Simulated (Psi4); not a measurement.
# BH3Cl− (SMILES [H][B-]([H])([H])Cl): DSD-PBEP86/cc-pVTZ

Aim: the vertical ionisation energy of BH3Cl− at DSD-PBEP86/cc-pVTZ, from 2 runs. 

Program for the calculation: Psi4 1.11.

1 further run of the same task is left out (set aside as unsound or not needed).

**1. Starting point**

BH3Cl−: 5 atoms, total charge -1, spin state singlet. As SMILES, `[H][B-]([H])([H])Cl`. The shape is that of a GFN2-xTB optimisation.

Bond lengths: B1–Cl2 1.875 Å, B1–H3 1.207 Å, B1–H4 1.208 Å, B1–H5 1.207 Å. Angles: Cl2–B1–H3 106.7°, Cl2–B1–H4 106.7°, Cl2–B1–H5 106.7°, H3–B1–H4 112.1°, H3–B1–H5 112.2°, H4–B1–H5 112.1°.

**2. A single-point energy at DSD-PBEP86/cc-pVTZ**

File input.inp:

```
memory 1.6 GB

molecule {
  -1 1
  B     -0.00241885     0.00308025    -0.31560316
  Cl     0.02570028    -0.03994881     3.22638610
  H      2.17753141     0.02150508    -0.98689057
  H     -1.10858893     1.90049756    -0.93919388
  H     -1.09222391    -1.88515299    -0.98469849
  units au
  symmetry c1
}

set basis cc-pVTZ
set puream true
set e_convergence 1e-09
set d_convergence 1e-08
set scf_type pk
set dft_radial_points 99
set dft_spherical_points 590
set num_frozen_docc 6

e_tot, wfn = energy("dsd-pbep86", return_wfn=True)
print_variables()
```

On the command line:

```sh
$ psi4 -i input.inp -o input.out -n 1
```

input.out:

```text
[...]
  Running in c1 symmetry.
[...]
  Nuclear repulsion =   42.139721504774762
[...]
  Multiplicity = 1
[...]
  Nalpha       = 13
  Nbeta        = 13
[...]
    Number of basis functions: 106
[...]
   @RKS iter   1:  -486.30417812708993   -4.95951e-01   3.40102e-03 DIIS/ADIIS
[...]
   @RKS iter   9:  -486.39195803707361   -1.35287e-11   6.36362e-09 DIIS
[...]
    Orbital Energies [Eh]
    ---------------------
    Doubly Occupied:
       1A   -103.425312     2A     -9.922558     3A     -7.486914
       4A     -7.484928     5A     -7.484928     6A     -7.044179
       7A     -0.753006     8A     -0.411118     9A     -0.233681
      10A     -0.233520    11A     -0.215155    12A     -0.139436
      13A     -0.139317
[...]
  @RKS Final Energy:  -486.39195803707361
   => Energetics <=
    Nuclear Repulsion Energy =             42.1397215047747622
    One-Electron Energy =                -760.3309764153577817
    Two-Electron Energy =                 241.3587190363138006
    DFT Exchange-Correlation Energy =      -9.5594221628044327
    Empirical Dispersion Energy =           0.0000000000000000
    VV10 Nonlocal Energy =                  0.0000000000000000
    Total Energy =                       -486.3919580370736071
[...]
 Multipole Moments:
 ------------------------------------------------------------------------------------
     Multipole            Electronic (a.u.)      Nuclear  (a.u.)        Total (a.u.)
 ------------------------------------------------------------------------------------
 L = 1.  Multiply by 2.5417464519 to convert [e a0] to [Debye]
 Dipole X            :          0.0408887           -0.0314238            0.0094649
 Dipole Y            :         -0.0648970            0.0495856           -0.0153114
 Dipole Z            :          5.0754077           -3.9317361            1.1436715
 Magnitude           :                                                    1.1438132
[...]
```

Run time: 13 s. Hardware: 1 thread of Intel Xeon 6975P-C (Granite Rapids), shared host; peak memory 0.82 GiB.

**3. Doublet neutral BH3Cl, same level**

File input.json:

```json
{
  "schema_name": "qcschema_input",
  "schema_version": 1,
  "molecule": {
    "schema_name": "qcschema_molecule",
    "schema_version": 2,
    "symbols": ["B", "Cl", "H", "H", "H"],
    "geometry": [-0.00241885, 0.00308025, -0.31560316, 0.02570028, -0.03994881, 3.2263861, 2.17753141, 0.02150508, -0.98689057, -1.10858893, 1.90049756, -0.93919388, -1.09222391, -1.88515299, -0.98469849],
    "molecular_charge": 0,
    "molecular_multiplicity": 2,
    "fix_symmetry": "c1",
    "fix_com": true,
    "fix_orientation": true
  },
  "driver": "energy",
  "model": {
    "method": "dsd-pbep86",
    "basis": "cc-pVTZ"
  },
  "keywords": {
    "reference": "uks",
    "puream": true,
    "e_convergence": 1e-09,
    "d_convergence": 1e-08,
    "scf_type": "pk",
    "dft_radial_points": 99,
    "dft_spherical_points": 590,
    "num_frozen_docc": 6,
    "maxiter": 200
  }
}
```

On the command line:

```sh
$ psi4 --qcschema input.json -n 1 --memory 1600MB
```

stdout:

```text
[...]
                   'protocols': {'error_correction': {'default_policy': True, 'policies': None},
                                 'native_files': 'none',
[...]
  Running in c1 symmetry.
[...]
  Nuclear repulsion =   42.139721504774755
[...]
  Multiplicity = 2
[...]
  Nalpha       = 13
  Nbeta        = 12
[...]
    Number of basis functions: 106
[...]
   @UKS iter   1:  -486.19260265227803   -3.84375e-01   2.53753e-03 ADIIS/DIIS
[...]
   @UKS iter  38:  -486.24246054232526   -3.41061e-12   2.86937e-09 DIIS
[...]
   @S^2 Observed:                7.649167593E-01
[...]
    Orbital Energies [Eh]
    ---------------------
    Alpha Occupied:
       1A   -103.771130     2A    -10.263522     3A     -7.840006
       4A     -7.823901     5A     -7.821803     6A     -7.295630
       7A     -1.084529     8A     -0.683011     9A     -0.554780
      10A     -0.510876    11A     -0.503102    12A     -0.442675
      13A     -0.404737
    Alpha Virtual:
      14A      0.115725    15A      0.164276    16A      0.179596
      17A      0.180664    18A      0.230613    19A      0.240767
      20A      0.255413    21A      0.305086    22A      0.370048
      23A      0.389807    24A      0.421609    25A      0.431499
[...]
  @UKS Final Energy:  -486.24246054232526
   => Energetics <=
    Nuclear Repulsion Energy =             42.1397215047747551
    One-Electron Energy =                -752.8168004952789261
    Two-Electron Energy =                 233.8970678948790294
    DFT Exchange-Correlation Energy =      -9.4624494467002069
    Empirical Dispersion Energy =           0.0000000000000000
    VV10 Nonlocal Energy =                  0.0000000000000000
    Total Energy =                       -486.2424605423253183
[...]
 Multipole Moments:
 ------------------------------------------------------------------------------------
     Multipole            Electronic (a.u.)      Nuclear  (a.u.)        Total (a.u.)
 ------------------------------------------------------------------------------------
 L = 1.  Multiply by 2.5417464519 to convert [e a0] to [Debye]
 Dipole X            :         -0.4553705            0.4015291           -0.0538414
 Dipole Y            :          0.7656424           -0.6268789            0.1387635
 Dipole Z            :        -49.8700259           50.3597650            0.4897391
 Magnitude           :                                                    0.5118580
[...]
```

The result, in JSON:

```text
{
 "driver": "energy",
 "model": {
  "method": "dsd-pbep86",
  "basis": "cc-pVTZ"
 },
 "success": true,
 "return_result": -486.41164149598967,
 "properties": {
  "calcinfo_nbasis": 106,
  "calcinfo_nmo": 106,
  "calcinfo_nalpha": 13,
  "calcinfo_nbeta": 12,
  "calcinfo_natom": 5,
  "nuclear_repulsion_energy": 42.139721504774755,
  "return_energy": -486.41164149598967,
  "scf_one_electron_energy": -752.8168004952789,
  "scf_two_electron_energy": 233.89706789487903,
  "scf_xc_energy": -9.462449446700207,
  "scf_dipole_moment": [-0.05384144580565614, 0.1387635242837051, 0.48973908883858996],
  "scf_total_energy": -486.24246054232526,
  "scf_iterations": 38
 }
}
```

Run time: 53 s. Hardware: 1 thread of Intel Xeon 6975P-C (Granite Rapids), shared host; peak memory 0.83 GiB.

**4. Outcome**

At DSD-PBEP86/cc-pVTZ, 6 core orbitals frozen:

```
                                                                       quantity          value
                                                   singlet BH3Cl−: total energy  -486.57226 Eh
                              singlet BH3Cl−: HOMO energy (SCF part's orbitals)       -3.79 eV
                              singlet BH3Cl−: LUMO energy (SCF part's orbitals)        8.75 eV
          singlet BH3Cl−: HOMO–LUMO gap (to an unbound level, set by the basis)       12.54 eV
                                            doublet neutral BH3Cl: total energy  -486.41164 Eh
doublet neutral BH3Cl: HOMO energy (SCF part's orbitals) (highest over α and β)      -10.60 eV
 doublet neutral BH3Cl: LUMO energy (SCF part's orbitals) (lowest over α and β)       -4.34 eV
                                                    doublet neutral BH3Cl: ⟨S²⟩          0.765
                            vertical detachment energy (to the doublet neutral)       4.371 eV
```

What this shows: The vertical ionisation energy comes to 4.37 eV (422 kJ/mol). −ε(HOMO) before ionisation, 3.79 eV, is 0.58 eV below this ionisation energy.
